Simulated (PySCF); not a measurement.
**C₃H₆ClFO: NMR shifts, electronic excitations and K edges in gas and solvents**

Aim: compute the NMR shifts, electronic excitations and K edges of C₃H₆ClFO (`COC[C@@H](F)Cl`), and see what a dielectric continuum does where one was used.

Computed with PySCF 2.14.0, with density-fitted response routines of our own, on a single molecule, in the gas phase or a continuum. Atoms are numbered from 0 throughout.

## Step 1: The starting structure

12 atoms, charge 0, multiplicity 1; geometry from: GFN2-xTB.

Bonds of the start (Å): C0–O1 1.41, O1–C2 1.40, C2–C3 1.52, C3–F4 1.36, C3–Cl5 1.78, C0–H6 1.10, C0–H7 1.09, C0–H8 1.10, C2–H9 1.10, C2–H10 1.10, C3–H11 1.10.

## Step 2: Relaxing the molecule at PBE0-D3(BJ)/def2-SVP

What the job is given:

```
{"job": {"xc": "PBE0", "basis": "def2-SVP", "d3": "d3bj", "grid": 1, "kind": "geom"}, "charge": 0, "multiplicity": 1}
C     -1.921206     0.214193     0.069157
O     -0.700799    -0.009539    -0.596095
C      0.398704    -0.052806     0.275463
C      1.653009    -0.212203    -0.572288
F      1.998537     0.967784    -1.143143
Cl     3.015380    -0.751686     0.436453
H     -1.919138     1.178223     0.590774
H     -2.690519     0.217779    -0.699340
H     -2.128148    -0.581886     0.794269
H      0.474711     0.873134     0.864631
H      0.317516    -0.906023     0.965499
H      1.503151    -0.937655    -1.379018
```

The program printed:

```text
step   0  E = -752.34712736  max force = 0.015528
step   1  E = -752.34830295  max force = 0.005832
step   2  E = -752.34858338  max force = 0.001585
step   3  E = -752.34861420  max force = 0.000537
step   4  E = -752.34862602  max force = 0.000362
optimisation converged
```

Wall time 31 s (1 thread, shared host).

The steps of the relaxation:

```tsv
step	energy from step 0 (eV)	largest force component (eV/Å)
0	0.0000	0.7985
1	-0.0320	0.2999
2	-0.0396	0.0815
3	-0.0405	0.0276
4	-0.0408	0.0186
```

Distances of close pairs at the start and the end, largest changes first:

```tsv
bond	before (Å)	after (Å)	change (Å)
O1–C2	1.404	1.388	-0.015
C0–O1	1.408	1.395	-0.013
C2–C3	1.522	1.510	-0.013
C0–H8	1.097	1.108	+0.012
C0–H6	1.096	1.108	+0.011
C0–H7	1.087	1.098	+0.011
C2–H9	1.100	1.109	+0.009
C2–H10	1.100	1.108	+0.008
```

The next job starts from the end point, and lists it.

```tsv
at the end point	value
point group (found at 0.08 Å tolerance)	C1
rotational constants (GHz, main isotopes)	6.500, 1.395, 1.205
dipole moment (D)	2.43
```

## Step 3: Nuclear shieldings: PBE0/pcSseg-1 in dichloromethane

What the job is given:

```
{"job": {"kind": "nmr", "xc": "PBE0", "basis": "pcSseg-1", "solvent": "dichloromethane", "pop": true}, "charge": 0, "multiplicity": 1}
C     -1.807393     0.125995     0.596716
O     -0.827384    -0.022556    -0.385214
C      0.462065    -0.088481     0.125496
C      1.422750    -0.087339    -1.039130
F      1.395517     1.102787    -1.673330
Cl     3.072210    -0.404546    -0.437768
H     -1.670331     1.058579     1.178191
H     -2.782367     0.166641     0.092905
H     -1.813791    -0.722946     1.308858
H      0.703374     0.780979     0.769859
H      0.628185    -1.006776     0.723321
H      1.178917    -0.880370    -1.761981
```

With the program's defaults for keys left out, this is: GIAO PBE0/pcSseg-1 NMR shielding, non-relativistic, IEF-PCM dichloromethane.

The program printed:

```text
coarse grid: 10776 points
cycle   1  E = -752.5290026934  dE =  6.993e-01  |g| = 6.825e-01  |ddm| = 2.871e+00
cycle   2  E = -752.4447219581  dE =  8.428e-02  |g| = 9.913e-01  |ddm| = 1.054e+00
cycle   3  E = -752.6120525334  dE = -1.673e-01  |g| = 5.082e-02  |ddm| = 6.507e-01
cycle   4  E = -752.6124663294  dE = -4.138e-04  |g| = 2.129e-02  |ddm| = 5.140e-02
cycle   5  E = -752.6125497435  dE = -8.341e-05  |g| = 5.948e-03  |ddm| = 2.095e-02
cycle   6  E = -752.6125566071  dE = -6.864e-06  |g| = 1.392e-03  |ddm| = 5.111e-03
final grid: 100416 points
cycle   7  E = -752.6640089207  dE = -3.258e-05  |g| = 1.016e-02  |ddm| = 2.075e-02
cycle   8  E = -752.6639944916  dE =  1.443e-05  |g| = 1.379e-02  |ddm| = 1.285e-02
cycle   9  E = -752.6640268005  dE = -3.231e-05  |g| = 1.074e-03  |ddm| = 7.610e-03
cycle  10  E = -752.6640270083  dE = -2.078e-07  |g| = 2.083e-04  |ddm| = 9.583e-04
cycle  11  E = -752.6640270178  dE = -9.561e-09  |g| = 4.179e-05  |ddm| = 1.897e-04
cycle  12  E = -752.6640270182  dE = -3.520e-10  |g| = 1.037e-05  |ddm| = 4.503e-05
converged SCF energy = -752.6640270182

GIAO shielding tensors (ppm)
atom      isotropic    diamagn.    paramagn.     s11        s22        s33       span
  0 C      125.332     243.912    -118.580     93.786     98.731    183.477     89.691
  1 O      317.580     396.847     -79.266    284.710    319.053    348.978     64.268
  2 C      106.269     245.374    -139.104     78.557     88.202    152.050     73.493
  3 C       78.166     241.542    -163.375     45.280     80.322    108.897     63.617
  4 F      335.722     472.213    -136.490    287.385    333.147    386.635     99.250
  5 Cl     746.591    1145.130    -398.539    458.648    731.744   1049.381    590.733
  6 H       27.941      28.563      -0.622     24.166     25.633     34.023      9.857
  7 H       27.469      27.771      -0.302     23.510     24.959     33.939     10.429
  8 H       27.975      28.424      -0.449     24.332     25.427     34.165      9.834
  9 H       27.760      29.513      -1.753     24.551     27.879     30.850      6.299
 10 H       27.832      29.719      -1.887     23.350     29.019     31.127      7.777
 11 H       25.069      27.305      -2.236     21.821     25.267     28.119      6.298
```

Run time: 19 s. Hardware: 1 thread, shared host.

The references, computed at this level on geometries of the same kind, shield at (ppm): ¹H TMS 31.24, ¹³C TMS 185.3, ¹⁹F CFCl3 180.1, ¹⁷O H2O 342.0. Their shielding less the atom's gives the shift. The references are single molecules in the same continuum, so shifts against H2O, NH3, PH3, H3PO4 or CFCl3 are not on the usual liquid scales and can be off by tens of ppm. Atoms listed in one row are averaged.

```tsv
atoms	environment	σ (ppm)	δ (ppm)
C3	sp3 CH bonded to Cl and F	78.2	107.2
C2	sp3 CH2 bonded to O	106.3	79.1
C0	methyl carbon bonded to O	125.3	60.0
H11	hydrogen on an sp3 CH bonded to Cl and F	25.07	6.17
H9	hydrogen on an sp3 CH2 bonded to O	27.76	3.48
H6, H7, H8	hydrogen on a methyl carbon bonded to O	27.79	3.45
H10	hydrogen on an sp3 CH2 bonded to O	27.83	3.41
O1	ether oxygen	317.6	24.5
F4	fluorine on an sp3 carbon	335.7	-155.6
Cl5	chlorine bonded to C	747	–
```

Charges from the same density, by scheme (e):

```tsv
atoms	Mulliken	IAO	Hirshfeld	ESP fit
C0	-0.05	-0.20	-0.03	-0.19
O1	-0.53	-0.39	-0.15	-0.31
C2	0.08	-0.07	-0.01	0.12
C3	0.17	0.19	0.09	-0.05
F4	-0.29	-0.29	-0.10	-0.14
Cl5	-0.16	-0.11	-0.08	-0.14
```

Mayer bond orders: C0–O1 0.92, O1–C2 0.94, C2–C3 0.97, C3–F4 0.94, C3–Cl5 0.99.

## Step 4: NMR shieldings: PBE0/pcSseg-1 in methanol

The job, as its differences from that of step 3:

```diff
@@ -1,2 +1,2 @@
-{"job": {"kind": "nmr", "xc": "PBE0", "basis": "pcSseg-1", "solvent": "dichloromethane", "pop": true}, "charge": 0, "multiplicity": 1}
+{"job": {"kind": "nmr", "xc": "PBE0", "basis": "pcSseg-1", "solvent": "methanol", "pop": false}, "charge": 0, "multiplicity": 1}
 C     -1.807393     0.125995     0.596716
```

Level: GIAO PBE0/pcSseg-1 NMR shielding, non-relativistic, IEF-PCM methanol.

The program printed:

```text
coarse grid: 10776 points
cycle   1  E = -752.5305695182  dE =  6.977e-01  |g| = 6.806e-01  |ddm| = 2.871e+00
cycle   2  E = -752.4483161390  dE =  8.225e-02  |g| = 9.840e-01  |ddm| = 1.038e+00
cycle   3  E = -752.6130217581  dE = -1.647e-01  |g| = 5.028e-02  |ddm| = 6.392e-01
cycle   4  E = -752.6134264034  dE = -4.046e-04  |g| = 2.104e-02  |ddm| = 5.052e-02
cycle   5  E = -752.6135076713  dE = -8.127e-05  |g| = 5.845e-03  |ddm| = 2.053e-02
cycle   6  E = -752.6135142963  dE = -6.625e-06  |g| = 1.354e-03  |ddm| = 4.969e-03
final grid: 100416 points
cycle   7  E = -752.6649613371  dE = -3.261e-05  |g| = 1.015e-02  |ddm| = 2.072e-02
cycle   8  E = -752.6649470962  dE =  1.424e-05  |g| = 1.374e-02  |ddm| = 1.279e-02
cycle   9  E = -752.6649791967  dE = -3.210e-05  |g| = 1.065e-03  |ddm| = 7.543e-03
cycle  10  E = -752.6649794000  dE = -2.033e-07  |g| = 2.062e-04  |ddm| = 9.409e-04
cycle  11  E = -752.6649794094  dE = -9.359e-09  |g| = 4.140e-05  |ddm| = 1.869e-04
cycle  12  E = -752.6649794097  dE = -3.422e-10  |g| = 1.035e-05  |ddm| = 4.456e-05
converged SCF energy = -752.6649794097

GIAO shielding tensors (ppm)
atom      isotropic    diamagn.    paramagn.     s11        s22        s33       span
  0 C      125.368     243.933    -118.565     93.759     98.714    183.631     89.872
  1 O      318.424     396.981     -78.557    285.130    320.206    349.936     64.806
  2 C      106.383     245.341    -138.958     78.720     88.339    152.089     73.369
  3 C       78.011     241.684    -163.673     45.304     80.024    108.706     63.402
  4 F      336.620     472.329    -135.709    288.166    333.853    387.840     99.675
  5 Cl     747.647    1145.145    -397.497    459.973    733.176   1049.794    589.821
  6 H       27.917      28.543      -0.626     24.138     25.604     34.011      9.872
  7 H       27.471      27.770      -0.299     23.507     24.954     33.952     10.445
  8 H       27.938      28.390      -0.451     24.295     25.382     34.138      9.844
  9 H       27.734      29.490      -1.757     24.504     27.866     30.831      6.326
 10 H       27.788      29.672      -1.884     23.286     28.989     31.087      7.801
 11 H       25.037      27.274      -2.237     21.790     25.234     28.087      6.297
```

It took 17 s on 1 thread, shared host.

This run: δ C3 107.5, C2 79.1, C0 60.1, O1 24.6, H11 6.20, H9 3.51 ppm.

## Step 5: Ultraviolet spectrum: CAM-B3LYP/def2-SVPD

The job, as its differences from that of step 4:

```diff
@@ -1,2 +1,2 @@
-{"job": {"kind": "nmr", "xc": "PBE0", "basis": "pcSseg-1", "solvent": "methanol", "pop": false}, "charge": 0, "multiplicity": 1}
+{"job": {"kind": "uv", "xc": "CAM-B3LYP", "basis": "def2-SVPD", "dynamic": true, "nstates": 6, "ntriplets": 0}, "charge": 0, "multiplicity": 1}
 C     -1.807393     0.125995     0.596716
```

Method: TDDFT CAM-B3LYP/def2-SVPD, vertical, gas phase, core orbitals frozen in the response.

The program printed:

```text
coarse grid: 10776 points
cycle   1  E = -752.5286819626  dE =  7.698e-01  |g| = 7.383e-01  |ddm| = 4.196e+00
cycle   2  E = -752.4753779079  dE =  5.330e-02  |g| = 9.577e-01  |ddm| = 1.633e+00
cycle   3  E = -752.6382052645  dE = -1.628e-01  |g| = 5.385e-02  |ddm| = 8.516e-01
cycle   4  E = -752.6386331926  dE = -4.279e-04  |g| = 2.837e-02  |ddm| = 1.094e-01
cycle   5  E = -752.6388063401  dE = -1.731e-04  |g| = 7.213e-03  |ddm| = 4.362e-02
cycle   6  E = -752.6388191623  dE = -1.282e-05  |g| = 1.096e-03  |ddm| = 1.250e-02
cycle   7  E = -752.6388195356  dE = -3.733e-07  |g| = 4.539e-04  |ddm| = 2.766e-03
final grid: 100416 points
cycle   8  E = -752.7386732437  dE = -2.705e-05  |g| = 3.637e-03  |ddm| = 4.984e-02
cycle   9  E = -752.7386728653  dE =  3.783e-07  |g| = 4.135e-03  |ddm| = 8.543e-03
cycle  10  E = -752.7386759163  dE = -3.051e-06  |g| = 3.767e-04  |ddm| = 3.642e-03
cycle  11  E = -752.7386759412  dE = -2.488e-08  |g| = 1.558e-04  |ddm| = 5.859e-04
cycle  12  E = -752.7386759468  dE = -5.645e-09  |g| = 2.530e-05  |ddm| = 2.431e-04
cycle  13  E = -752.7386759470  dE = -1.614e-10  |g| = 9.724e-06  |ddm| = 4.608e-05
converged SCF energy = -752.7386759470

Static polarisability (au): isotropic 58.824, principal 50.527 53.610 72.336

Singlet excitations
state   eV       nm        f      main configurations
  1   7.4123    167.3   0.02189   H->L 0.87
  2   7.5482    164.3   0.00168   H-1->L+1 0.47, H-1->L 0.37
  3   7.8659    157.6   0.00323   H-2->L+1 0.34, H-2->L 0.27, H->L+1 0.26
  4   8.1514    152.1   0.01374   H->L+1 0.52, H-2->L+1 0.15, H->L+2 0.10
  5   8.5352    145.3   0.01375   H->L+2 0.68, H->L+4 0.09
  6   8.6226    143.8   0.01563   H->L+3 0.80, H->L+5 0.12
```

It took 46 s on 1 thread, shared host.

Frontier orbitals and where they lie:

```tsv
orbital	eV	atoms
HOMO−3	-11.22	O1 49 %, C0 15 %, C2 10 %
HOMO−2	-10.77	Cl5 83 %, C3 7 %, F4 6 %
HOMO−1	-10.37	Cl5 70 %, C3 13 %, C2 6 %
HOMO	-9.51	O1 58 %, C0 10 %, C2 10 %
LUMO	1.17	Cl5 23 %, C0 19 %, C2 11 %
LUMO+1	1.37	Cl5 48 %, C3 13 %, C0 12 %
LUMO+2	1.76	Cl5 33 %, H11 15 %, C3 14 %
```

With each of the 6 states as a Gaussian band of 0.4 eV half-width at 1/e, the curve within the window shown has maxima at 166 nm (ε 1,000), 146 nm (ε 1,400) L/(mol cm). Beyond the last state computed it falls off for lack of states. The curve at chosen wavelengths:

(nm, ε (L/mol/cm)): (139, 592), (141, 930), (142, 1088), (144, 1320), (146, 1401), (148, 1347), (149, 1287), (151, 1139), (153, 989), (154, 924), (156, 830), (158, 797), (160, 827), (161, 861), (163, 942), (165, 1003), (167, 1007), (168, 983), (170, 882), (172, 731), (173, 647), (175, 478), (177, 329), (179, 212), (180, 166), (182, 97)

Ground-state properties from the same run:

```tsv
property	computed
dipole moment (D)	2.62
polarisability (Å³)	8.72
HOMO–LUMO gap (eV)	10.69
−ε(HOMO) (eV)	9.51
C6 with itself (au)	1594
```

(Part 1 of 2 ends here.)
